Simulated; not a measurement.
Input for the program: U-B3LYP-D3(BJ)/def2-TZVP on B2, 2S+1 = 3.

Input:
```yaml
crystal:
  periodic: [false, false, false]
  atoms:
    - {symbol: B, position_ang: [0.00000000, 0.00000000, 0.00000000]}
    - {symbol: B, position_ang: [0.00000000, 0.00000000, 1.59600000]}
basis:
  gaussian:
    orbitals: def2-TZVP
hamiltonian:
  xc: b3lyp
  dispersion: d3bj
magnetization: {spin_polarized: true, initial_magnetization: 2}
relax: {f_tol: 0.003, max_steps: 120}
```

It printed:

```
WARN dft: RAYON_NUM_THREADS=1 ignored (pool sized by the plan → 1); use --threads N
Functional definition: B3LYP
integrals: 0.01 GiB planned
338 factors; their error is unknown
mean field: 0.12 GiB planned
mean field evaluation 1: about -1344.3189 eV, gradient 8.6e0 eV
mean field evaluation 2: about -1344.6257 eV, gradient 5.5e0 eV
mean field evaluation 4: about -1344.8798 eV, gradient 4.6e-2 eV
mean field evaluation 8: about -1344.8828 eV, gradient 2.6e-3 eV
mean field evaluation 16: about -1345.0839 eV, gradient 2.5e-1 eV
mean field evaluation 32: about -1344.8828 eV, gradient 1.1e-3 eV
mean field evaluation 64: about -1344.7039 eV, gradient 5.2e-2 eV
mean field -1345.08866699 eV, -49.4310967780 hartree, gradient 5.6e-6 eV, S^2 2.580197; 6 other end points of the search recorded, 0 dependent functions left out
the calculation of the forces begins
reference -1345.08883983 eV, -49.4311031300 hartree; 6, 4 occupied and 56, 58 virtual orbitals, 338 factors
relax step   1: F+E_penalty+E_count = -1345.13732383 eV  Δ(F+E_penalty+E_count) = +0.000e0 eV  max|allowed force component| = 6.205e-1 eV/Å  Δτ_max = 0.0000 Å  (216 SCF iters, accepted)
these checks for a lower state are left out or cut short: starts, cluster_reference, orbital_swaps, neighbouring_geometries, increment
integrals: 0.01 GiB planned
338 factors; their error is unknown
mean field: 0.12 GiB planned
mean field -1345.09641274 eV, -49.4313814292 hartree, gradient 1.8e-5 eV, S^2 2.599061; 0 other end points of the search recorded, 0 dependent functions left out
the calculation of the forces begins
reference -1345.09658518 eV, -49.4313877660 hartree; 6, 4 occupied and 56, 58 virtual orbitals, 338 factors
relax step   2: F+E_penalty+E_count = -1345.14506885 eV  Δ(F+E_penalty+E_count) = -7.745e-3 eV  max|allowed force component| = 2.321e-1 eV/Å  Δτ_max = 0.0090 Å  (54 SCF iters, accepted)
these checks for a lower state are left out or cut short: starts, cluster_reference, orbital_swaps, neighbouring_geometries, increment
integrals: 0.01 GiB planned
338 factors; their error is unknown
mean field: 0.12 GiB planned
mean field -1345.09757640 eV, -49.4314241929 hartree, gradient 2.2e-5 eV, S^2 2.609728; 0 other end points of the search recorded, 0 dependent functions left out
the calculation of the forces begins
reference -1345.09774860 eV, -49.4314305209 hartree; 6, 4 occupied and 56, 58 virtual orbitals, 338 factors
relax step   3: F+E_penalty+E_count = -1345.14623285 eV  Δ(F+E_penalty+E_count) = -1.164e-3 eV  max|allowed force component| = 1.193e-2 eV/Å  Δτ_max = 0.0052 Å  (52 SCF iters, accepted)
these checks for a lower state are left out or cut short: starts, cluster_reference, orbital_swaps, neighbouring_geometries, increment
integrals: 0.01 GiB planned
338 factors; their error is unknown
mean field: 0.12 GiB planned
mean field evaluation 96: about -1345.0976 eV, gradient 6.3e-5 eV
mean field -1345.09757905 eV, -49.4314242904 hartree, gradient 5.9e-6 eV, S^2 2.609055; 0 other end points of the search recorded, 0 dependent functions left out
the calculation of the forces begins
reference -1345.09775127 eV, -49.4314306190 hartree; 6, 4 occupied and 56, 58 virtual orbitals, 338 factors
relax step   4: F+E_penalty+E_count = -1345.14623546 eV  Δ(F+E_penalty+E_count) = -2.617e-6 eV  max|allowed force component| = 4.087e-3 eV/Å  Δτ_max = 0.0003 Å  (46 SCF iters, accepted)
these checks for a lower state are left out or cut short: starts, cluster_reference, orbital_swaps, neighbouring_geometries, increment
integrals: 0.01 GiB planned
338 factors; their error is unknown
mean field: 0.12 GiB planned
mean field -1345.09757939 eV, -49.4314243029 hartree, gradient 1.8e-5 eV, S^2 2.609228; 0 other end points of the search recorded, 0 dependent functions left out
the calculation of the forces begins
reference -1345.09775160 eV, -49.4314306313 hartree; 6, 4 occupied and 56, 58 virtual orbitals, 338 factors
relax step   5: F+E_penalty+E_count = -1345.14623581 eV  Δ(F+E_penalty+E_count) = -3.491e-7 eV  max|allowed force component| = 3.197e-6 eV/Å  Δτ_max = 0.0001 Å  (42 SCF iters, accepted)
integrals: 0.01 GiB planned
338 factors; their error is unknown
mean field: 0.12 GiB planned
mean field evaluation 128: about -1345.0976 eV, gradient 5.0e-4 eV
mean field evaluation 160: about -1344.3459 eV, gradient 3.5e0 eV
mean field -1345.09757939 eV, -49.4314243029 hartree, gradient 1.8e-5 eV, S^2 2.609228; 7 other end points of the search recorded, 0 dependent functions left out
the calculation of the forces begins
reference -1345.09775160 eV, -49.4314306313 hartree; 6, 4 occupied and 56, 58 virtual orbitals, 338 factors
Total energy: -1345.14640802 eV, -49.4332187217 hartree
Atom 0 at    -0.000000    -0.000000     0.013997 Å, force     0.000000    -0.000000     0.000003 eV/Å
Atom 1 at     0.000000     0.000000     1.582003 Å, force    -0.000000     0.000000    -0.000003 eV/Å
Dipole moment:     0.000000    -0.000000    -0.032842 e Å
```

Self-consistency was reached. Its determinant has ⟨S²⟩ = 2.61, a mixture of spin states.

Cost: very roughly 6 core-seconds.
